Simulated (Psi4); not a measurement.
**CH2BN (SMILES BC#N) at HF/2ZaPa-NR (sweep point 1)**

Aim: the vertical electron affinity of CH2BN at HF/2ZaPa-NR (sweep point 1), from 2 runs. 

The calculation is run with Psi4 1.11.

## 1. Starting point

CH2BN: 5 atoms, total charge 0, spin state singlet. As SMILES, `BC#N`. Geometry: relaxed at PBE0-D4/def2-TZVP.

Bond lengths: B1–C2 1.522 Å, C2–N3 1.154 Å, B1–H4 1.189 Å, B1–H5 1.189 Å. Angles: B1–C2–N3 180.0°, C2–B1–H4 118.9°, C2–B1–H5 118.9°, H4–B1–H5 122.2°.

## 2. A single-point energy at HF/2ZaPa-NR (sweep point 1)

The input, job.in:

```
memory 1600 mb

molecule {
  0 1
  B     -0.41422797     0.83393614    -0.64609736
  C      0.66650640    -1.31657219     0.92728861
  N      1.48626960    -2.94721686     2.12065066
  H     -1.40652315     0.35413468    -2.60328671
  H     -0.23791652     2.93663440     0.12339912
  units bohr
  symmetry c1
}

set {
  basis 2ZaPa-NR
  puream true
  scf_type pk
}

e_tot, wfn = energy('scf', return_wfn=True)
print_variables()
```

Run with:

```sh
psi4 -n 1 job.in job.out
```

job.out:

```text
[...]
  Running in c1 symmetry.
[...]
  Nuclear repulsion =   46.207232356449126
[...]
  Multiplicity = 1
[...]
  Nalpha       = 10
  Nbeta        = 10
[...]
    Number of basis functions: 66
[...]
   @RHF iter   1:  -118.11393934140307   -1.25929e+00   3.83732e-03 ADIIS/DIIS
[...]
   @RHF iter   9:  -118.15733324041611   -4.15310e-08   2.94806e-07 DIIS
[...]
    Orbital Energies [Eh]
    ---------------------
    Doubly Occupied:
       1A    -15.603923     2A    -11.274878     3A     -7.676214
       4A     -1.239184     5A     -0.833189     6A     -0.629884
       7A     -0.569077     8A     -0.565969     9A     -0.494237
      10A     -0.475054
[...]
  @RHF Final Energy:  -118.15733324041611
   => Energetics <=
    Nuclear Repulsion Energy =             46.2072323564491256
    One-Electron Energy =                -250.0059078135783466
    Two-Electron Energy =                  85.6413422167130989
    Total Energy =                       -118.1573332404161079
[...]
 Multipole Moments:
 ------------------------------------------------------------------------------------
     Multipole            Electronic (a.u.)      Nuclear  (a.u.)        Total (a.u.)
 ------------------------------------------------------------------------------------
 L = 1.  Multiply by 2.5417464519 to convert [e a0] to [Debye]
 Dipole X            :          0.4290232           -0.8903588           -0.4613356
 Dipole Y            :         -0.8532397            1.7712034            0.9179637
 Dipole Z            :          0.6244436           -1.2960883           -0.6716448
 Magnitude           :                                                    1.2274342
[...]
```

Wall time 4.2 s (1 thread of Intel Xeon Platinum 8259CL at 2.50GHz (Skylake/Cascade Lake), shared host); peak memory 0.23 GiB.

## 3. The doublet anion, same level

The input, calc.inp:

```
memory 1.6 GB

molecule mol {
  -1 2
  B     -0.41422797     0.83393614    -0.64609736
  C      0.66650640    -1.31657219     0.92728861
  N      1.48626960    -2.94721686     2.12065066
  H     -1.40652315     0.35413468    -2.60328671
  H     -0.23791652     2.93663440     0.12339912
  units bohr
  symmetry c1
}

set {
  reference uhf
  puream true
  scf_type pk
  maxiter 150
}

E, wfn = energy('hf/2ZaPa-NR', return_wfn=True)
print_variables()
```

Run with:

```sh
psi4 -n 1 calc.inp calc.out
```

calc.out:

```text
[...]
  Running in c1 symmetry.
[...]
  Nuclear repulsion =   46.207232356449126
[...]
  Multiplicity = 2
[...]
  Nalpha       = 11
  Nbeta        = 10
[...]
    Number of basis functions: 66
[...]
   @UHF iter   1:  -118.06459538939257   -1.20994e+00   5.75555e-03 DIIS/ADIIS
[...]
   @UHF iter  14:  -118.17547111817260   -3.35065e-08   3.63892e-07 DIIS
[...]
   @S^2 Observed:                8.128760740E-01
[...]
    Orbital Energies [Eh]
    ---------------------
    Alpha Occupied:
       1A    -15.357655     2A    -11.042847     3A     -7.370252
       4A     -1.018823     5A     -0.588533     6A     -0.392536
       7A     -0.326144     8A     -0.314561     9A     -0.309280
      10A     -0.243145    11A     -0.049370
    Alpha Virtual:
      12A      0.152193    13A      0.169095    14A      0.180030
      15A      0.180188    16A      0.226071    17A      0.243620
      18A      0.264197    19A      0.303003    20A      0.320502
      21A      0.365708    22A      0.368265    23A      0.385214
      24A      0.393556    25A      0.452758    26A      0.468306
[...]
  @UHF Final Energy:  -118.17547111817260
   => Energetics <=
    Nuclear Repulsion Energy =             46.2072323564491256
    One-Electron Energy =                -254.9713639231555931
    Two-Electron Energy =                  90.5886604485338580
    Total Energy =                       -118.1754711181725952
  UHF NO Occupations:
  HONO-2 :    9  A 1.9938727
  HONO-1 :   10  A 1.9788674
[...]
 Multipole Moments:
 ------------------------------------------------------------------------------------
     Multipole            Electronic (a.u.)      Nuclear  (a.u.)        Total (a.u.)
 ------------------------------------------------------------------------------------
 L = 1.  Multiply by 2.5417464519 to convert [e a0] to [Debye]
 Dipole X            :          1.0592595           -0.8903588            0.1689007
 Dipole Y            :         -2.1072699            1.7712034           -0.3360664
 Dipole Z            :          1.5420796           -1.2960883            0.2459913
 Magnitude           :                                                    0.4494216
[...]
```

Run time: 3.9 s. Hardware: 1 thread of Intel Xeon Platinum 8259CL at 2.50GHz (Skylake/Cascade Lake), shared host; peak memory 0.23 GiB.

## 4. Outcome

At HF/2ZaPa-NR (sweep point 1):

| quantity | value |
| --- | --- |
| singlet CH2BN: total energy | -118.15733 Eh |
| singlet CH2BN: dipole moment | 3.12 D |
| singlet CH2BN: HOMO energy | -12.93 eV |
| singlet CH2BN: LUMO energy | 0.17 eV |
| singlet CH2BN: HOMO–LUMO gap | 13.10 eV |
| doublet anion: total energy | -118.17547 Eh |
| doublet anion: HOMO energy (highest over α and β) | -1.34 eV |
| doublet anion: LUMO energy (lowest over α and β) | 4.14 eV |
| doublet anion: ⟨S²⟩ | 0.813 |
| vertical electron affinity (to the doublet anion) | 0.494 eV |

What this shows: At fixed nuclei the extra electron is bound by 0.49 eV (11.4 kcal/mol). 
